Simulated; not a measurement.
**Molecular dynamics of BH4NO**

Input file:

```yaml
crystal:
  periodic: [false, false, false]
  atoms:
    - { symbol: B, position_ang: [-0.37236, -0.319196, 0.448608] }
    - { symbol: H, position_ang: [0.899693, -0.207685, 1.105061] }
    - { symbol: O, position_ang: [1.178581, 0.207476, 0.107489] }
    - { symbol: H, position_ang: [1.64298, -0.507331, -0.343512] }
    - { symbol: "N", position_ang: [-1.14741, -0.117945, -0.667822] }
    - { symbol: H, position_ang: [-2.124862, -0.348072, -0.684328] }
    - { symbol: H, position_ang: [-0.80412, 0.340853, -1.498697] }
basis:
  gaussian: { orbitals: def2-SVP }
hamiltonian:
  xc: { name: BHLYP }
  dispersion: d4
md:
  timestep: 0.5
  n_steps: 200
  ensemble: nve
  temperature: 100.0
  initial_velocities: maxwell_boltzmann
  seed: 5582
```

Run as:

```bash
$ dft run input.yaml --threads 1 --pin off --max-ram 2048MiB --backend cpu --events-out ev --progress --plain --runs-dir out
```

It starts at the highest image of a converged band. Of that band: Neighbouring images differ by up to 4.0 eV, so the band resolves the path poorly. A vibrational analysis at the climbing image gives one clearly imaginary mode, 1335i cm⁻¹: a first-order saddle point.

Output, in part (step lines, the closing report, with atoms numbered from 0):

```
md step     0: t =     0.00 fs  T =   100.0 K  F+E_penalty+E_count = -4270.64830158 eV  E_kin = 0.064630 eV  conserved = -4270.58367158 eV  (25 SCF iters)
md step     1: t =     0.50 fs  T =    97.3 K  F+E_penalty+E_count = -4270.64653558 eV  E_kin = 0.062902 eV  conserved = -4270.58363338 eV  (26 SCF iters)
md step     2: t =     1.00 fs  T =    90.4 K  F+E_penalty+E_count = -4270.64193668 eV  E_kin = 0.058409 eV  conserved = -4270.58352782 eV  (27 SCF iters)
md step     3: t =     1.50 fs  T =    81.6 K  F+E_penalty+E_count = -4270.63614957 eV  E_kin = 0.052744 eV  conserved = -4270.58340557 eV  (27 SCF iters)
md step     4: t =     2.00 fs  T =    73.9 K  F+E_penalty+E_count = -4270.63106591 eV  E_kin = 0.047737 eV  conserved = -4270.58332916 eV  (24 SCF iters)
md step     5: t =     2.50 fs  T =    68.9 K  F+E_penalty+E_count = -4270.62786707 eV  E_kin = 0.044531 eV  conserved = -4270.58333588 eV  (24 SCF iters)
md step     6: t =     3.00 fs  T =    66.6 K  F+E_penalty+E_count = -4270.62645778 eV  E_kin = 0.043044 eV  conserved = -4270.58341390 eV  (24 SCF iters)
md step     7: t =     3.50 fs  T =    65.2 K  F+E_penalty+E_count = -4270.62564285 eV  E_kin = 0.042132 eV  conserved = -4270.58351130 eV  (23 SCF iters)
[... lines left out ...]
Total energy: -4273.68246385 eV, -157.0549337404 hartree
Atom 0 at    -0.061036    -0.396006     0.337302 Å, force    -3.198517    -0.862324    -1.370325 eV/Å
Atom 1 at    -0.447037    -1.345346     1.132891 Å, force     1.484779     1.648636    -0.670474 eV/Å
Atom 2 at     1.249501     0.171865     0.173492 Å, force    -3.822326    -1.107345    -0.120487 eV/Å
Atom 3 at     1.237503     0.781997    -0.572677 Å, force     0.223626    -0.123623     0.339730 eV/Å
Atom 4 at    -1.332544    -0.045462    -0.638675 Å, force     5.517140     0.271482     2.046538 eV/Å
Atom 5 at    -2.289652    -0.241645    -0.933810 Å, force     0.942913    -0.326284     0.790165 eV/Å
Atom 6 at    -0.778874     0.464493    -1.306839 Å, force    -1.147615     0.499458    -1.015148 eV/Å
Dipole moment:    -0.148230     0.232390    -0.433702 e Å
```

The steps, from the saved trajectory:

```tsv
time (fs)	T (K)	potential energy less start (eV)	conserved less start (meV/atom)
0.0	100	0.000	0.00
3.0	67	0.022	0.04
6.0	33	0.044	0.05
9.0	55	0.029	0.01
12.0	80	0.013	0.03
15.0	142	-0.027	0.10
18.0	649	-0.353	0.29
21.0	2849	-1.775	0.16
24.0	5634	-3.585	-1.21
27.0	4687	-2.968	-0.46
30.0	2416	-1.497	-0.04
33.0	1659	-1.006	0.25
36.0	3468	-2.181	-0.62
39.0	3270	-2.043	0.84
42.0	4894	-3.109	-1.53
45.0	3274	-2.051	-0.01
48.0	2856	-1.782	-0.14
51.0	3145	-1.968	0.02
54.0	3607	-2.289	-3.18
57.0	3442	-2.184	-3.45
60.0	4216	-2.661	-0.10
63.0	3342	-2.096	-0.18
66.0	3190	-1.997	0.04
69.0	5093	-3.243	-2.29
72.0	3696	-2.323	0.15
75.0	4944	-3.135	-0.61
78.0	2201	-1.358	0.00
81.0	1951	-1.194	0.37
84.0	5154	-3.273	-0.90
87.0	4641	-2.944	-1.29
90.0	3033	-1.902	-1.01
93.0	3139	-1.966	-0.22
96.0	4074	-2.572	-0.45
99.0	4802	-3.044	-0.67
```

All steps were run. Fragments with unpaired electrons part while the orbitals are held closed-shell, so from then on the energies and the motion are artefacts of the method.

Between its relaxed ends the band would form H2–O3 and break B1–H2, B1–O3. These pairs go: H2–O3 1.12 → 2.47 Å, B1–H2 1.44 → 1.30 Å, B1–O3 1.67 → 1.44 Å. In the last frame they stand as before the step (other bonds may differ from the relaxed reactants and products). These pairs come and go: their bonding changes 11 times, last at 97 of 100 fs, so the outcome isn't settled. It ends as one piece, BH4NO. Pairs count as bonded within 1.25 times the sum of covalent radii (0.12 Å more for H–H).

Last frame:

```xyz
7
Properties=species:S:1:pos:R:3
B -0.061 -0.396 0.337
H -0.447 -1.345 1.133
O 1.250 0.172 0.173
H 1.238 0.782 -0.573
N -1.333 -0.045 -0.639
H -2.290 -0.242 -0.934
H -0.779 0.465 -1.307
```

Time of the run: 4.4 min on 1 thread of Arm Neoverse V1, on a shared host, peak memory 0.11 GiB.
